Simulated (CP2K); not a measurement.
# NSF3 (thiazyl trifluoride) at revPBE-D3(BJ)/TZV2P-MOLOPT-PBE-GTH (core potential)

What is the vertical singlet–triplet gap of NSF3 (thiazyl trifluoride) at revPBE-D3(BJ)/TZV2P-MOLOPT-PBE-GTH (core potential)? 

The results are computed with CP2K 2026.2.

2 further runs of the same task are left out: 1 that didn't finish, 1 set aside as unsound or not needed.

### 1 The molecule

The species is NSF3 (5 atoms), meant as a singlet with charge 0. As SMILES, `N#S(F)(F)F`. The coordinates come from a PBE0-D4/def2-TZVP relaxation.

Bond lengths: N1–S2 1.409 Å, S2–F3 1.555 Å, S2–F4 1.555 Å, S2–F5 1.555 Å. Angles: N1–S2–F3 122.6°, N1–S2–F4 122.6°, N1–S2–F5 122.6°, F3–S2–F4 93.7°, F3–S2–F5 93.7°, F4–S2–F5 93.7°.

### 2 The energy at revPBE-D3(BJ)/TZV2P-MOLOPT-PBE-GTH (core potential)

Contents of mol.inp:

```
&GLOBAL
  PROJECT_NAME mol
  RUN_TYPE ENERGY
  PRINT_LEVEL MEDIUM
&END GLOBAL

&FORCE_EVAL
  METHOD QS
  &DFT
    BASIS_SET_FILE_NAME BASIS_MOLOPT_UZH
    POTENTIAL_FILE_NAME POTENTIAL_UZH
    ! Quickstep
    &QS
      METHOD GPW
      EPS_DEFAULT 1.0E-10
    &END QS
    &MGRID
      CUTOFF 400
      REL_CUTOFF 50
      NGRIDS 4
    &END MGRID
    ! isolated system
    &POISSON
      PERIODIC NONE
      POISSON_SOLVER MULTIPOLE
    &END POISSON
    &SCF
      SCF_GUESS ATOMIC
      EPS_SCF 1.0E-06
      MAX_SCF 80
      ADDED_MOS 10
      &DIAGONALIZATION
        ALGORITHM STANDARD
      &END DIAGONALIZATION
      &MIXING
        METHOD DIRECT_P_MIXING
        ALPHA 0.4
      &END MIXING
    &END SCF
    &XC
      &XC_FUNCTIONAL
        &PBE
          PARAMETRIZATION REVPBE
        &END PBE
      &END XC_FUNCTIONAL
      &VDW_POTENTIAL
        POTENTIAL_TYPE PAIR_POTENTIAL
        &PAIR_POTENTIAL
          TYPE DFTD3(BJ)
          PARAMETER_FILE_NAME dftd3.dat
          REFERENCE_FUNCTIONAL revPBE
          R_CUTOFF 15
        &END PAIR_POTENTIAL
      &END VDW_POTENTIAL
    &END XC
    &PRINT
      &MOMENTS
        PERIODIC F
        REFERENCE COM
        MAX_MOMENT 1
      &END MOMENTS
      &MO ON
        ENERGIES T
        OCCUPATION_NUMBERS T
        NDIGITS 6
        &EACH
          QS_SCF 0
        &END EACH
        ADD_LAST NUMERIC
      &END MO
      &HIRSHFELD OFF
      &END HIRSHFELD
    &END PRINT
  &END DFT
  &SUBSYS
    ! box in angstrom
    &CELL
      ABC 9.1 9.2 9.5
      PERIODIC NONE
    &END CELL
    &COORD
      UNIT bohr
      N     -0.6607049    -0.0078424     3.0072724
      S     -0.0894596    -0.0010582     0.4072171
      F      1.9338890    -1.7750197    -0.7728602
      F     -2.0949882    -0.6001959    -1.6549088
      F      0.9112448     2.3840974    -0.9867205
    &END COORD
    &TOPOLOGY
      &CENTER_COORDINATES
      &END CENTER_COORDINATES
    &END TOPOLOGY
    &KIND N
      BASIS_SET TZV2P-MOLOPT-PBE-GTH-q5
      POTENTIAL GTH-PBE-q5
    &END KIND
    &KIND S
      BASIS_SET TZV2P-MOLOPT-PBE-GTH-q6
      POTENTIAL GTH-PBE-q6
    &END KIND
    &KIND F
      BASIS_SET TZV2P-MOLOPT-PBE-GTH-q7
      POTENTIAL GTH-PBE-q7
    &END KIND
  &END SUBSYS
&END FORCE_EVAL
```

The run is started by

```console
$ OMP_NUM_THREADS=1 cp2k.psmp mol.inp > mol.out
```

Log:

```text
CP2K| version string:                                       CP2K version 2026.2
[...]
 GLOBAL| Method name                                                        CP2K
[...]
 GLOBAL| Run type                                                         ENERGY
[...]
 DFT| Spin restricted Kohn-Sham (RKS) calculation                            RKS
 DFT| Multiplicity                                                             1
[...]
 DFT| Charge                                                                   0
[...]
 FUNCTIONAL| PBE:
[...]
 QS| Method:                                                                 GPW
[...]
 QS| Density cutoff [a.u.]:                                                200.0
[...]
 QS| Relative density cutoff [a.u.]:                                        25.0
[...]
                             - Atoms:                                          5
[...]
                             - Spherical basis functions:                    145
[...]
 Number of electrons:                                                         32
[...]
     1 P_Mix/Diag. 0.40E+00    1.0     0.92379913       -93.2958215750 -9.33E+01
[...]
    16 DIIS/Diag.  0.99E-06    1.0     0.00000054       -92.8891483275 -2.80E-11
  *** SCF run converged in    16 steps ***
[...]
  Overlap energy of the core charge distribution:               0.00000172888016
  Self energy of the core charge distribution:               -242.08028421302259
  Core Hamiltonian energy:                                     67.37465851676285
  Hartree energy:                                             100.78242443585286
  Exchange-correlation energy:                                -18.95761592705779
  Dispersion energy:                                           -0.00833286888262
  Total energy:                                               -92.88914832746714
[...]
                     Mulliken Population Analysis
 #  Atom  Element  Kind  Atomic population                           Net charge
       1     N        1          5.252315                             -0.252315
       2     S        2          5.116520                              0.883480
       3     F        3          7.210571                             -0.210571
       4     F        3          7.210300                             -0.210300
       5     F        3          7.210293                             -0.210293
 # Total charge                             32.000000                 -0.000000
[...]
  Dipole moment [Debye]
    X=  0.4442314E+00 Y=  0.4877251E-02 Z= -0.2004440E+01  Total=      2.0530823
 ENERGY| Total FORCE_EVAL ( QS ) energy [hartree]            -92.889148327467140
[...]
```

Run time: 18 s. Hardware: 1 thread of Arm Neoverse V1, shared host; peak memory 0.73 GiB.

### 3 The triplet, same level

Contents of qs.inp:

```
&GLOBAL
    PROJECT qs
    RUN_TYPE ENERGY
    PRINT_LEVEL MEDIUM
&END GLOBAL

&FORCE_EVAL
    METHOD QUICKSTEP
    &DFT
        BASIS_SET_FILE_NAME BASIS_MOLOPT_UZH
        POTENTIAL_FILE_NAME POTENTIAL_UZH
        CHARGE 0
        MULTIPLICITY 3
        UKS T
        # Quickstep
        &QS
            METHOD GPW
            EPS_DEFAULT 1.0E-10
        &END QS
        &MGRID
            CUTOFF 400
            REL_CUTOFF 50
            NGRIDS 4
        &END MGRID
        # isolated system
        &POISSON
            PERIODIC NONE
            POISSON_SOLVER MULTIPOLE
        &END POISSON
        &SCF
            SCF_GUESS ATOMIC
            EPS_SCF 1.0E-06
            MAX_SCF 40
            &OT ON
                MINIMIZER DIIS
                PRECONDITIONER FULL_SINGLE_INVERSE
            &END OT
            &OUTER_SCF
                EPS_SCF 1.0E-06
                MAX_SCF 8
            &END OUTER_SCF
        &END SCF
        &XC
            &XC_FUNCTIONAL
                &PBE
                    PARAMETRIZATION REVPBE
                &END PBE
            &END XC_FUNCTIONAL
            &VDW_POTENTIAL
                POTENTIAL_TYPE PAIR_POTENTIAL
                &PAIR_POTENTIAL
                    TYPE DFTD3(BJ)
                    PARAMETER_FILE_NAME dftd3.dat
                    REFERENCE_FUNCTIONAL revPBE
                    R_CUTOFF 15
                &END PAIR_POTENTIAL
            &END VDW_POTENTIAL
        &END XC
        # extra output
        &PRINT
            &MOMENTS
                PERIODIC F
                REFERENCE COM
                MAX_MOMENT 1
            &END MOMENTS
            &MO_CUBES
                NLUMO 5
                NHOMO -1
                WRITE_CUBE F
            &END MO_CUBES
            &HIRSHFELD OFF
            &END HIRSHFELD
        &END PRINT
    &END DFT
    # structure
    &SUBSYS
        &CELL
            ABC [angstrom] 9.1 9.2 9.5
            PERIODIC NONE
        &END CELL
        &COORD
            N     -0.349630    -0.004150     1.591380
            S     -0.047340    -0.000560     0.215490
            F      1.023370    -0.939300    -0.408980
            F     -1.108620    -0.317610    -0.875740
            F      0.482210     1.261610    -0.522150
        &END COORD
        &TOPOLOGY
            &CENTER_COORDINATES
            &END CENTER_COORDINATES
        &END TOPOLOGY
        &KIND N
            BASIS_SET TZV2P-MOLOPT-PBE-GTH-q5
            POTENTIAL GTH-PBE-q5
        &END KIND
        &KIND S
            BASIS_SET TZV2P-MOLOPT-PBE-GTH-q6
            POTENTIAL GTH-PBE-q6
        &END KIND
        &KIND F
            BASIS_SET TZV2P-MOLOPT-PBE-GTH-q7
            POTENTIAL GTH-PBE-q7
        &END KIND
    &END SUBSYS
&END FORCE_EVAL
```

The run is started by

```console
$ OMP_NUM_THREADS=1 cp2k.psmp qs.inp > qs.out
```

Log:

```text
CP2K| version string:                                       CP2K version 2026.2
[...]
 GLOBAL| Method name                                                        CP2K
[...]
 GLOBAL| Run type                                                         ENERGY
[...]
 DFT| Spin unrestricted (spin-polarized) Kohn-Sham calculation               UKS
 DFT| Multiplicity                                                             3
[...]
 DFT| Charge                                                                   0
[...]
 FUNCTIONAL| PBE:
[...]
 QS| Method:                                                                 GPW
[...]
 QS| Density cutoff [a.u.]:                                                200.0
[...]
 QS| Relative density cutoff [a.u.]:                                        25.0
[...]
                             - Atoms:                                          5
[...]
                             - Spherical basis functions:                    145
[...]
 Number of electrons:                                                         17
[...]
     1 OT DIIS     0.80E-01    1.6     0.06020493       -89.7622461886 -8.98E+01
[...]
    30 OT DIIS     0.80E-01    1.7     0.00000099       -92.6883366848 -8.16E-08
  *** SCF run converged in    30 steps ***
[...]
  Overlap energy of the core charge distribution:               0.00000172888031
  Self energy of the core charge distribution:               -242.08028421302259
  Core Hamiltonian energy:                                     67.95355956424031
  Hartree energy:                                             100.45469960135146
  Exchange-correlation energy:                                -19.00798049738628
  Dispersion energy:                                           -0.00833286888376
  Total energy:                                               -92.68833668482056
[...]
                     Mulliken Population Analysis
 #  Atom  Element  Kind  Atomic population (alpha,beta) Net charge  Spin moment
       1     N        1         2.852544     2.141906     0.005549     0.710638
       2     S        2         3.393077     2.235577     0.371347     1.157500
       3     F        3         3.591600     3.522118    -0.113718     0.069482
       4     F        3         3.581657     3.549366    -0.131023     0.032291
       5     F        3         3.581122     3.551034    -0.132156     0.030088
 # Total charge and spin       17.000000    15.000000    -0.000000     2.000000
[...]
  Dipole moment [Debye]
    X=  0.1781495E+00 Y= -0.1036886E+00 Z= -0.3666749E+00  Total=      0.4206412
[...]
 HOMO - LUMO gap [eV] :    0.733551
 ENERGY| Total FORCE_EVAL ( QS ) energy [hartree]            -92.688336684820555
[...]
```

Wall time 4.4 min (1 thread of Arm Neoverse V1, shared host); peak memory 0.93 GiB.

### 4 Outcome

Level: revPBE-D3(BJ)/TZV2P-MOLOPT-PBE-GTH (core potential).

| quantity | value |
| --- | --- |
| singlet: total energy | -92.88915 Eh |
| singlet: dipole moment | 2.05 D |
| singlet: HOMO energy | -8.12 eV |
| singlet: LUMO energy | -2.44 eV |
| singlet: HOMO–LUMO gap | 5.68 eV |
| singlet: dispersion energy | -21.88 kJ/mol |
| triplet: total energy | -92.68834 Eh |
| triplet: dipole moment | 0.42 D |
| triplet: HOMO energy (highest over α and β) | -2.79 eV |
| triplet: dispersion energy | -21.88 kJ/mol |
| triplet: ⟨S²⟩ | 2.003 |
| vertical energy of the triplet above the singlet | 5.464 eV |

At this shape the triplet lies 5.46 eV (527 kJ/mol) above the singlet.
